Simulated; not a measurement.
Program: an electronic-structure code.

input.yaml

```yaml
crystal:
  periodic: [false, false, false]
  atoms:
    - { symbol: C, position_ang: [-0.842705, 0.777787, -1.002146] }
    - { symbol: B, position_ang: [0.159776, 0.581856, 0.050935] }
    - { symbol: C, position_ang: [0.525834, -0.867561, 0.697815] }
    - { symbol: H, position_ang: [-1.436936, -0.054492, -1.445635] }
    - { symbol: H, position_ang: [-1.101101, 1.762121, -1.450713] }
    - { symbol: H, position_ang: [0.807045, 1.548622, 0.523084] }
    - { symbol: H, position_ang: [-0.068428, -1.702187, 0.253622] }
    - { symbol: H, position_ang: [1.604336, -1.140455, 0.569541] }
    - { symbol: H, position_ang: [0.352179, -0.905691, 1.803506] }
total_charge: -1
basis:
  gaussian: { orbitals: def2-SVP }
hamiltonian:
  xc: revpbe
  dispersion: d4
neb:
  order_check: false
  images: 9
  f_tol: 0.05
  max_iterations: 8
  optimiser: lbfgs
  climbing: true
  final_atoms:
    - { symbol: C, position_ang: [-0.84293119, 0.77801441, -1.0022962] }
    - { symbol: B, position_ang: [0.1591157, 0.58135082, 0.05101279] }
    - { symbol: C, position_ang: [0.52575516, -0.86793052, 0.69789493] }
    - { symbol: H, position_ang: [-1.10007106, 1.76300182, -1.4499723] }
    - { symbol: H, position_ang: [-1.43700853, -0.05367205, -1.44719011] }
    - { symbol: H, position_ang: [0.80611028, 1.54797303, 0.5234766] }
    - { symbol: H, position_ang: [-0.0686371, -1.70290744, 0.2543201] }
    - { symbol: H, position_ang: [1.60434611, -1.14030677, 0.56896511] }
  initial_path: idpp
```

Command:

```bash
$ dft run input.yaml --threads 1 --pin off --max-ram 2048MiB --backend cpu --events-out ev --progress --plain --runs-dir out
```

**Question.** What happens when this is run?

**Answer.** The input was rejected before any iteration.

```
Error: invalid value for `neb.final_atoms`: lists 8 atoms but crystal.atoms has 9 — the final endpoint must contain the same atoms in the same order
```

Timing: the revPBE-D4/def2-SVP path search behind this (9 atoms in its input) lasted 0.03 s of wall time on one thread of AMD EPYC 9R45 (Zen 5). The host was shared with other jobs. The program was a development build.
